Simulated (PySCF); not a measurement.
# C4H3F: spin-spin couplings at several levels of theory, part 2 of 2

PySCF 2.14.0. Atoms count from 0. The steps go on from the part before.

### 7 J couplings: CAM-B3LYP/pcJ-1

Job settings and geometry (Å):

```
{"job": {"kind": "j", "xc": "CAM-B3LYP", "basis": "pcJ-1"}, "charge": 0, "multiplicity": 1}
F      1.895199     0.864102     1.245044
C      1.094203    -0.172300     0.929596
C      0.088787    -0.042647     0.077728
C     -0.733251     0.717592    -0.833530
C     -1.033854    -0.553637    -0.669136
H      1.355849    -1.102592     1.436440
H     -0.941293     1.671595    -1.311130
H     -1.667135    -1.401916    -0.918597
```

Level: CAM-B3LYP/pcJ-1 indirect spin-spin coupling, non-relativistic, gas phase.

Log:

```text
coarse grid: 7296 points
cycle   1  E = -253.7377126185  dE =  9.659e-01  |g| = 4.626e-01  |ddm| = 2.541e+00
cycle   2  E = -253.7421516678  dE = -4.439e-03  |g| = 5.258e-01  |ddm| = 7.643e-01
cycle   3  E = -253.7784062136  dE = -3.625e-02  |g| = 4.998e-02  |ddm| = 3.744e-01
cycle   4  E = -253.7787517386  dE = -3.455e-04  |g| = 2.316e-02  |ddm| = 4.742e-02
cycle   5  E = -253.7788665228  dE = -1.148e-04  |g| = 6.999e-03  |ddm| = 2.203e-02
cycle   6  E = -253.7788770645  dE = -1.054e-05  |g| = 1.716e-03  |ddm| = 6.117e-03
cycle   7  E = -253.7788776573  dE = -5.928e-07  |g| = 5.545e-04  |ddm| = 1.746e-03
final grid: 72552 points
cycle   8  E = -253.8239984439  dE = -9.813e-05  |g| = 3.893e-03  |ddm| = 9.428e-03
cycle   9  E = -253.8239981308  dE =  3.130e-07  |g| = 4.112e-03  |ddm| = 4.691e-03
cycle  10  E = -253.8240006750  dE = -2.544e-06  |g| = 5.291e-04  |ddm| = 2.536e-03
cycle  11  E = -253.8240007089  dE = -3.397e-08  |g| = 1.703e-04  |ddm| = 4.259e-04
cycle  12  E = -253.8240007147  dE = -5.807e-09  |g| = 1.769e-05  |ddm| = 1.137e-04
cycle  13  E = -253.8240007148  dE = -3.820e-11  |g| = 1.436e-05  |ddm| = 2.481e-05
converged SCF energy = -253.8240007148

Indirect spin-spin couplings (Hz)
  i      j    bonds     total        FC       PSO       DSO        SD
  0 F    1 C    1   -285.817  -306.929    15.969     0.661     4.482
  0 F    2 C    2     21.108    27.807   -17.869    -0.187    11.356
  0 F    3 C    3     15.911     8.405     4.100    -0.157     3.563
  0 F    4 C    3      5.517    12.500    -6.905    -0.391     0.312
  0 F    5 H    2     92.679    84.582    12.046    -1.877    -2.072
  0 F    6 H    4      6.735     5.127     1.948    -0.599     0.259
  0 F    7 H    4      3.531     4.767     0.078    -1.400     0.086
  1 C    2 C    1    144.425   146.799    -7.240     0.280     4.586
  1 C    3 C    2     -6.193    -4.850    -1.839    -0.092     0.587
  1 C    4 C    2      3.457     3.883    -0.982    -0.087     0.642
  1 C    5 H    1    214.248   213.103    -0.258     1.022     0.382
  1 C    6 H    3     -0.526     0.088    -0.132    -0.376    -0.106
  1 C    7 H    3     -3.419    -2.974    -0.013    -0.334    -0.098
  2 C    3 C    1     23.296    26.355    -2.168     0.178    -1.070
  2 C    4 C    1     27.703    30.765    -2.163     0.176    -1.076
  2 C    5 H    2     20.380    21.400    -0.657    -0.379     0.016
  2 C    6 H    2      2.221     1.934     0.621    -0.631     0.296
  2 C    7 H    2      3.189     2.914     0.625    -0.639     0.289
  3 C    4 C    1     53.959    56.270    -7.248     0.125     4.812
  3 C    5 H    3      7.559     8.226    -0.136    -0.529    -0.001
  3 C    6 H    1    245.225   245.255    -1.342     0.692     0.620
  3 C    7 H    2     -0.562    -0.340     0.367    -0.892     0.303
  4 C    5 H    3      1.771     1.738     0.221    -0.236     0.049
  4 C    6 H    2     -0.080     0.110     0.390    -0.893     0.313
  4 C    7 H    1    242.990   242.949    -1.263     0.683     0.621
  5 H    6 H    4      0.718     0.939     1.593    -1.866     0.052
  5 H    7 H    4      2.020     2.127     0.688    -0.757    -0.039
  6 H    7 H    3      2.518     2.864     2.412    -2.520    -0.238
```

It took 25 s on 1 thread of Arm Neoverse V1, shared host; peak memory 0.76 GiB.

In short: J(F0,C1) -285.8 Hz, J(C3,H6) 245.2 Hz, J(C4,H7) 243.0 Hz.

### 8 J couplings: BHandHLYP/pcJ-1

The job, as its differences from that of step 7:

```diff
@@ -1,2 +1,2 @@
-{"job": {"kind": "j", "xc": "CAM-B3LYP", "basis": "pcJ-1"}, "charge": 0, "multiplicity": 1}
+{"job": {"kind": "j", "xc": "BHandHLYP", "basis": "pcJ-1"}, "charge": 0, "multiplicity": 1}
 F      1.895199     0.864102     1.245044
```

Method: BHandHLYP/pcJ-1 indirect spin-spin coupling, non-relativistic, gas phase.

Log:

```text
coarse grid: 7296 points
cycle   1  E = -253.7225126243  dE =  1.014e+00  |g| = 4.456e-01  |ddm| = 2.516e+00
cycle   2  E = -253.7382956037  dE = -1.578e-02  |g| = 4.335e-01  |ddm| = 6.885e-01
cycle   3  E = -253.7637464617  dE = -2.545e-02  |g| = 4.875e-02  |ddm| = 3.233e-01
cycle   4  E = -253.7641057622  dE = -3.593e-04  |g| = 1.951e-02  |ddm| = 4.592e-02
cycle   5  E = -253.7641874947  dE = -8.173e-05  |g| = 6.917e-03  |ddm| = 2.051e-02
cycle   6  E = -253.7641980808  dE = -1.059e-05  |g| = 1.321e-03  |ddm| = 5.552e-03
cycle   7  E = -253.7641984429  dE = -3.620e-07  |g| = 5.303e-04  |ddm| = 1.439e-03
final grid: 72552 points
cycle   8  E = -253.7935846504  dE = -4.432e-05  |g| = 2.753e-03  |ddm| = 8.664e-03
cycle   9  E = -253.7935847262  dE = -7.572e-08  |g| = 2.797e-03  |ddm| = 3.611e-03
cycle  10  E = -253.7935860183  dE = -1.292e-06  |g| = 2.786e-04  |ddm| = 1.791e-03
cycle  11  E = -253.7935860296  dE = -1.127e-08  |g| = 1.076e-04  |ddm| = 2.590e-04
cycle  12  E = -253.7935860320  dE = -2.415e-09  |g| = 2.244e-05  |ddm| = 8.018e-05
cycle  13  E = -253.7935860321  dE = -1.032e-10  |g| = 7.207e-06  |ddm| = 2.112e-05
converged SCF energy = -253.7935860321

Indirect spin-spin couplings (Hz)
  i      j    bonds     total        FC       PSO       DSO        SD
  0 F    1 C    1   -263.744  -282.988    16.001     0.662     2.581
  0 F    2 C    2     35.344    40.247   -16.758    -0.187    12.042
  0 F    3 C    3     15.771     8.227     4.074    -0.157     3.627
  0 F    4 C    3      7.740    14.422    -6.605    -0.391     0.313
  0 F    5 H    2    104.108    96.068    12.255    -1.882    -2.333
  0 F    6 H    4      6.486     4.864     1.925    -0.601     0.298
  0 F    7 H    4      2.950     4.138     0.120    -1.401     0.093
  1 C    2 C    1    160.430   161.976    -7.195     0.279     5.370
  1 C    3 C    2     -7.585    -6.313    -1.853    -0.092     0.673
  1 C    4 C    2      3.190     3.583    -1.012    -0.087     0.705
  1 C    5 H    1    233.437   232.314    -0.220     1.009     0.334
  1 C    6 H    3     -1.437    -0.814    -0.141    -0.376    -0.105
  1 C    7 H    3     -4.565    -4.104    -0.025    -0.335    -0.102
  2 C    3 C    1     30.259    33.489    -2.221     0.177    -1.186
  2 C    4 C    1     35.319    38.524    -2.199     0.175    -1.181
  2 C    5 H    2     17.456    18.471    -0.656    -0.382     0.023
  2 C    6 H    2      2.705     2.422     0.622    -0.633     0.294
  2 C    7 H    2      3.670     3.394     0.629    -0.641     0.288
  3 C    4 C    1     68.964    69.975    -6.955     0.124     5.821
  3 C    5 H    3      8.695     9.366    -0.148    -0.530     0.007
  3 C    6 H    1    264.157   264.276    -1.390     0.677     0.594
  3 C    7 H    2     -4.693    -4.529     0.413    -0.894     0.317
  4 C    5 H    3      1.650     1.618     0.217    -0.237     0.051
  4 C    6 H    2     -4.246    -4.117     0.436    -0.894     0.329
  4 C    7 H    1    261.832   261.874    -1.305     0.668     0.595
  5 H    6 H    4      0.848     1.069     1.589    -1.869     0.059
  5 H    7 H    4      2.453     2.569     0.690    -0.760    -0.046
  6 H    7 H    3      3.803     4.206     2.424    -2.526    -0.301
```

It took 21 s on 1 thread of Arm Neoverse V1, shared host; peak memory 0.8 GiB.

This run: J(C3,H6) 264.2 Hz, J(F0,C1) -263.7 Hz, J(C4,H7) 261.8 Hz.

### 9 J couplings: B3LYP/pcJ-0

The job, as its differences from that of step 8:

```diff
@@ -1,2 +1,2 @@
-{"job": {"kind": "j", "xc": "BHandHLYP", "basis": "pcJ-1"}, "charge": 0, "multiplicity": 1}
+{"job": {"kind": "j", "xc": "B3LYP", "basis": "pcJ-0"}, "charge": 0, "multiplicity": 1}
 F      1.895199     0.864102     1.245044
```

With the program's defaults for keys left out, this is: B3LYP/pcJ-0 indirect spin-spin coupling, non-relativistic, gas phase.

Log:

```text
coarse grid: 7296 points
cycle   1  E = -253.4511269392  dE =  6.307e-01  |g| = 4.534e-01  |ddm| = 3.214e+00
cycle   2  E = -253.4327738902  dE =  1.835e-02  |g| = 6.079e-01  |ddm| = 9.687e-01
cycle   3  E = -253.4878620919  dE = -5.509e-02  |g| = 6.321e-02  |ddm| = 5.224e-01
cycle   4  E = -253.4883684232  dE = -5.063e-04  |g| = 4.400e-02  |ddm| = 1.115e-01
cycle   5  E = -253.4888269133  dE = -4.585e-04  |g| = 1.233e-02  |ddm| = 5.187e-02
cycle   6  E = -253.4888650340  dE = -3.812e-05  |g| = 2.417e-03  |ddm| = 1.438e-02
cycle   7  E = -253.4888661653  dE = -1.131e-06  |g| = 1.157e-03  |ddm| = 3.292e-03
final grid: 72552 points
cycle   8  E = -253.4478285033  dE = -6.308e-05  |g| = 4.241e-03  |ddm| = 7.374e-03
cycle   9  E = -253.4478253624  dE =  3.141e-06  |g| = 4.517e-03  |ddm| = 7.538e-03
cycle  10  E = -253.4478298081  dE = -4.446e-06  |g| = 1.879e-03  |ddm| = 6.116e-03
cycle  11  E = -253.4478306904  dE = -8.823e-07  |g| = 3.228e-04  |ddm| = 1.906e-03
cycle  12  E = -253.4478307150  dE = -2.464e-08  |g| = 1.214e-04  |ddm| = 4.417e-04
cycle  13  E = -253.4478307180  dE = -2.998e-09  |g| = 1.060e-05  |ddm| = 1.152e-04
cycle  14  E = -253.4478307180  dE = -2.240e-11  |g| = 5.575e-06  |ddm| = 1.714e-05
converged SCF energy = -253.4478307180

Indirect spin-spin couplings (Hz)
  i      j    bonds     total        FC       PSO       DSO        SD
  0 F    1 C    1   -401.290  -406.465     3.279     0.823     1.074
  0 F    2 C    2      2.641    10.051   -20.061    -0.145    12.796
  0 F    3 C    3      7.161    -0.785     4.498    -0.142     3.590
  0 F    4 C    3     -5.380     2.906    -8.408    -0.368     0.490
  0 F    5 H    2     56.365    49.729     9.632    -1.591    -1.404
  0 F    6 H    4      6.912     5.493     1.844    -0.560     0.135
  0 F    7 H    4      0.828     2.448    -0.253    -1.341    -0.025
  1 C    2 C    1    107.424   110.426    -7.268     0.292     3.974
  1 C    3 C    2     -7.001    -5.609    -1.826    -0.087     0.520
  1 C    4 C    2     -1.670    -1.069    -1.103    -0.082     0.584
  1 C    5 H    1    193.750   192.474     0.046     1.118     0.112
  1 C    6 H    3     -1.489    -0.726    -0.278    -0.363    -0.122
  1 C    7 H    3     -3.207    -2.597    -0.177    -0.324    -0.110
  2 C    3 C    1     10.713    13.644    -2.144     0.199    -0.986
  2 C    4 C    1     12.889    15.846    -2.150     0.197    -1.004
  2 C    5 H    2     15.527    16.841    -0.854    -0.352    -0.109
  2 C    6 H    2     -0.711    -0.852     0.423    -0.599     0.318
  2 C    7 H    2     -0.287    -0.408     0.420    -0.607     0.308
  3 C    4 C    1     34.701    37.736    -7.781     0.150     4.596
  3 C    5 H    3      7.440     8.249    -0.287    -0.511    -0.012
  3 C    6 H    1    229.183   228.866    -0.898     0.784     0.431
  3 C    7 H    2     -5.025    -4.092    -0.135    -0.850     0.052
  4 C    5 H    3      1.674     1.822     0.056    -0.225     0.021
  4 C    6 H    2     -4.624    -3.729    -0.104    -0.851     0.059
  4 C    7 H    1    226.353   225.970    -0.819     0.775     0.426
  5 H    6 H    4     -0.155     0.732     0.884    -1.818     0.047
  5 H    7 H    4      1.900     2.303     0.362    -0.724    -0.041
  6 H    7 H    3     -0.464     0.922     1.339    -2.434    -0.290
```

It took 6.2 s on 1 thread of Arm Neoverse V1, shared host; peak memory 0.44 GiB.

In short: J(F0,C1) -401.3 Hz, J(C3,H6) 229.2 Hz, J(C4,H7) 226.4 Hz.

### 10 Spin-spin couplings: B3LYP/pcJ-2

The job, as its differences from that of step 9:

```diff
@@ -1,2 +1,2 @@
-{"job": {"kind": "j", "xc": "B3LYP", "basis": "pcJ-0"}, "charge": 0, "multiplicity": 1}
+{"job": {"kind": "j", "xc": "B3LYP", "basis": "pcJ-2"}, "charge": 0, "multiplicity": 1}
 F      1.895199     0.864102     1.245044
```

With the program's defaults for keys left out, this is: B3LYP/pcJ-2 indirect spin-spin coupling, non-relativistic, gas phase.

Log:

```text
coarse grid: 7296 points
cycle   1  E = -254.0022371937  dE =  8.461e-01  |g| = 4.912e-01  |ddm| = 2.011e+00
cycle   2  E = -253.9739773815  dE =  2.826e-02  |g| = 6.864e-01  |ddm| = 7.702e-01
cycle   3  E = -254.0452816168  dE = -7.130e-02  |g| = 8.454e-02  |ddm| = 4.571e-01
cycle   4  E = -254.0461900984  dE = -9.085e-04  |g| = 4.026e-02  |ddm| = 5.853e-02
cycle   5  E = -254.0465277147  dE = -3.376e-04  |g| = 1.311e-02  |ddm| = 2.849e-02
cycle   6  E = -254.0465633751  dE = -3.566e-05  |g| = 4.412e-03  |ddm| = 8.637e-03
cycle   7  E = -254.0465673144  dE = -3.939e-06  |g| = 1.183e-03  |ddm| = 3.006e-03
final grid: 72552 points
cycle   8  E = -254.0476284558  dE = -1.162e-04  |g| = 5.839e-03  |ddm| = 3.355e-02
cycle   9  E = -254.0476215219  dE =  6.934e-06  |g| = 8.196e-03  |ddm| = 6.762e-03
cycle  10  E = -254.0476344368  dE = -1.291e-05  |g| = 1.311e-03  |ddm| = 4.414e-03
cycle  11  E = -254.0476347266  dE = -2.898e-07  |g| = 5.076e-04  |ddm| = 9.807e-04
cycle  12  E = -254.0476347781  dE = -5.154e-08  |g| = 2.287e-04  |ddm| = 3.796e-04
cycle  13  E = -254.0476347894  dE = -1.125e-08  |g| = 1.733e-05  |ddm| = 1.278e-04
cycle  14  E = -254.0476347894  dE = -3.530e-11  |g| = 8.689e-06  |ddm| = 1.296e-05
converged SCF energy = -254.0476347894

Indirect spin-spin couplings (Hz)
  i      j    bonds     total        FC       PSO       DSO        SD
  0 F    1 C    1   -302.800  -323.597    13.873     0.623     6.301
  0 F    2 C    2     19.764    26.056   -16.309    -0.196    10.213
  0 F    3 C    3     16.721     9.807     3.596    -0.159     3.476
  0 F    4 C    3      7.325    13.923    -6.223    -0.394     0.019
  0 F    5 H    2     98.708    90.432    12.358    -1.924    -2.158
  0 F    6 H    4      7.907     6.305     1.832    -0.604     0.374
  0 F    7 H    4      5.126     6.185     0.216    -1.409     0.133
  1 C    2 C    1    140.910   143.560    -6.992     0.275     4.068
  1 C    3 C    2     -6.345    -4.963    -1.831    -0.092     0.541
  1 C    4 C    2      3.424     3.888    -0.951    -0.087     0.575
  1 C    5 H    1    219.446   218.272    -0.176     1.006     0.345
  1 C    6 H    3     -0.293     0.272    -0.100    -0.377    -0.088
  1 C    7 H    3     -3.400    -3.008     0.025    -0.335    -0.081
  2 C    3 C    1     18.895    21.944    -2.209     0.176    -1.015
  2 C    4 C    1     23.887    26.996    -2.230     0.174    -1.053
  2 C    5 H    2     22.144    23.009    -0.600    -0.384     0.119
  2 C    6 H    2      1.719     1.365     0.678    -0.635     0.311
  2 C    7 H    2      2.835     2.504     0.670    -0.643     0.303
  3 C    4 C    1     48.375    50.918    -7.144     0.121     4.480
  3 C    5 H    3      7.878     8.527    -0.111    -0.531    -0.007
  3 C    6 H    1    250.646   250.434    -0.991     0.664     0.539
  3 C    7 H    2     -0.697    -0.649     0.409    -0.897     0.440
  4 C    5 H    3      1.821     1.727     0.254    -0.237     0.076
  4 C    6 H    2     -0.282    -0.263     0.427    -0.897     0.451
  4 C    7 H    1    248.492   248.234    -0.937     0.654     0.541
  5 H    6 H    4      0.874     1.001     1.702    -1.871     0.041
  5 H    7 H    4      2.061     2.088     0.767    -0.760    -0.034
  6 H    7 H    3      2.435     2.630     2.527    -2.529    -0.193
```

It took 57 s on 1 thread of Arm Neoverse V1, shared host; peak memory 1.1 GiB.

This run: J(F0,C1) -302.8 Hz, J(C3,H6) 250.6 Hz, J(C4,H7) 248.5 Hz.

### 11 Indirect couplings: B3LYP/aug-cc-pVTZ-J

The job, as its differences from that of step 10:

```diff
@@ -1,2 +1,2 @@
-{"job": {"kind": "j", "xc": "B3LYP", "basis": "pcJ-2"}, "charge": 0, "multiplicity": 1}
+{"job": {"kind": "j", "xc": "B3LYP", "basis": "aug-cc-pVTZ-J"}, "charge": 0, "multiplicity": 1}
 F      1.895199     0.864102     1.245044
```

Method: B3LYP/aug-cc-pVTZ-J indirect spin-spin coupling, non-relativistic, gas phase.

Log:

```text
coarse grid: 7296 points
cycle   1  E = -253.9963947334  dE =  8.473e-01  |g| = 4.814e-01  |ddm| = 4.314e+00
cycle   2  E = -253.9676207379  dE =  2.877e-02  |g| = 6.794e-01  |ddm| = 1.161e+00
cycle   3  E = -254.0382042180  dE = -7.058e-02  |g| = 8.398e-02  |ddm| = 6.028e-01
cycle   4  E = -254.0390874887  dE = -8.833e-04  |g| = 4.046e-02  |ddm| = 1.119e-01
cycle   5  E = -254.0394313266  dE = -3.438e-04  |g| = 1.318e-02  |ddm| = 4.774e-02
cycle   6  E = -254.0394676420  dE = -3.632e-05  |g| = 4.371e-03  |ddm| = 1.551e-02
cycle   7  E = -254.0394715121  dE = -3.870e-06  |g| = 1.168e-03  |ddm| = 4.986e-03
final grid: 72552 points
cycle   8  E = -254.0377393570  dE = -1.643e-04  |g| = 6.384e-03  |ddm| = 1.945e-01
cycle   9  E = -254.0377312442  dE =  8.113e-06  |g| = 8.995e-03  |ddm| = 1.518e-02
cycle  10  E = -254.0377454675  dE = -1.422e-05  |g| = 1.286e-03  |ddm| = 7.959e-03
cycle  11  E = -254.0377456958  dE = -2.284e-07  |g| = 6.294e-04  |ddm| = 1.745e-03
cycle  12  E = -254.0377457803  dE = -8.450e-08  |g| = 2.257e-04  |ddm| = 7.468e-04
cycle  13  E = -254.0377457917  dE = -1.142e-08  |g| = 1.880e-05  |ddm| = 2.152e-04
cycle  14  E = -254.0377457918  dE = -5.059e-11  |g| = 8.849e-06  |ddm| = 2.316e-05
converged SCF energy = -254.0377457918

Indirect spin-spin couplings (Hz)
  i      j    bonds     total        FC       PSO       DSO        SD
  0 F    1 C    1   -309.636  -328.757    13.022     0.648     5.450
  0 F    2 C    2     19.504    26.161   -15.314    -0.192     8.848
  0 F    3 C    3     16.305    10.093     3.341    -0.156     3.027
  0 F    4 C    3      8.086    14.313    -5.820    -0.391    -0.017
  0 F    5 H    2    100.016    92.137    11.657    -1.887    -1.891
  0 F    6 H    4      7.992     6.509     1.736    -0.598     0.345
  0 F    7 H    4      5.336     6.397     0.199    -1.401     0.141
  1 C    2 C    1    143.356   146.200    -6.675     0.274     3.558
  1 C    3 C    2     -6.455    -5.083    -1.761    -0.092     0.481
  1 C    4 C    2      3.467     3.953    -0.903    -0.087     0.504
  1 C    5 H    1    222.492   221.462    -0.233     1.010     0.252
  1 C    6 H    3     -0.262     0.293    -0.096    -0.376    -0.083
  1 C    7 H    3     -3.430    -3.049     0.029    -0.335    -0.075
  2 C    3 C    1     19.234    22.112    -2.143     0.178    -0.913
  2 C    4 C    1     24.546    27.483    -2.164     0.176    -0.949
  2 C    5 H    2     22.578    23.425    -0.590    -0.383     0.127
  2 C    6 H    2      1.634     1.345     0.640    -0.631     0.280
  2 C    7 H    2      2.791     2.531     0.628    -0.639     0.271
  3 C    4 C    1     48.965    51.772    -6.833     0.123     3.902
  3 C    5 H    3      7.979     8.633    -0.118    -0.530    -0.006
  3 C    6 H    1    253.631   253.523    -0.997     0.670     0.434
  3 C    7 H    2     -0.736    -0.617     0.368    -0.893     0.406
  4 C    5 H    3      1.851     1.756     0.254    -0.236     0.077
  4 C    6 H    2     -0.345    -0.247     0.383    -0.894     0.413
  4 C    7 H    1    251.664   251.522    -0.953     0.659     0.436
  5 H    6 H    4      0.861     1.026     1.661    -1.866     0.041
  5 H    7 H    4      2.057     2.090     0.757    -0.757    -0.033
  6 H    7 H    3      2.364     2.623     2.455    -2.521    -0.193
```

Wall time 45 s (1 thread of Arm Neoverse V1, shared host); peak memory 0.95 GiB.

Key values: J(F0,C1) -309.6 Hz, J(C3,H6) 253.6 Hz, J(C4,H7) 251.7 Hz.

### 12 Comparing the runs: spin-spin couplings

Couplings (Hz), with basis size and wall time:

```tsv
run	F0–C1	C3–H6	C4–H7	C1–H5	C1–C2	F0–H5	C3–C4	functions	time
LDA/pcJ-1	-314.4	198.3	196.4	170.1	118.7	73.9	33.5	165	9.6 s
PBE/pcJ-1	-327.7	227.7	225.5	198.8	133.4	84.8	45.7	165	15 s
KT2/pcJ-1	-335.0	246.6	244.2	218.4	117.3	90.7	33.2	165	16 s
PBE0/pcJ-1	-297.0	235.3	233.1	206.1	141.1	89.6	53.5	165	19 s
B97-2/pcJ-1	-284.3	225.9	223.8	198.1	138.3	82.8	51.0	165	19 s
CAM-B3LYP/pcJ-1	-285.8	245.2	243.0	214.2	144.4	92.7	54.0	165	25 s
BHandHLYP/pcJ-1	-263.7	264.2	261.8	233.4	160.4	104.1	69.0	165	21 s
B3LYP/pcJ-0	-401.3	229.2	226.4	193.8	107.4	56.4	34.7	74	6.2 s
B3LYP/pcJ-2	-302.8	250.6	248.5	219.4	140.9	98.7	48.4	327	57 s
B3LYP/aug-cc-pVTZ-J	-309.6	253.6	251.7	222.5	143.4	100.0	49.0	290	45 s
```

### 13 Outcome

This closing draws on all 2 parts.

```
                                 quantity                     value
largest coupling of the table (LDA/pcJ-1)  ¹J(F,C) F0–C1, -314.4 Hz
  range of J(F0,C1), mean over like pairs       -401.3 to -263.7 Hz
```

**Reading.** Single values in the summary come from the first run of each kind that ended normally (LDA/pcJ-1), which need not be the best level. In the run at LDA/pcJ-1, the largest coupling of the table is F0–C1, -314.4 Hz, of which the Fermi-contact term gives -335.6 Hz. The coupling F0–C1, as a mean over pairs of its kind, runs from -401.3 Hz (B3LYP/pcJ-0) to -263.7 Hz (BHandHLYP/pcJ-1).
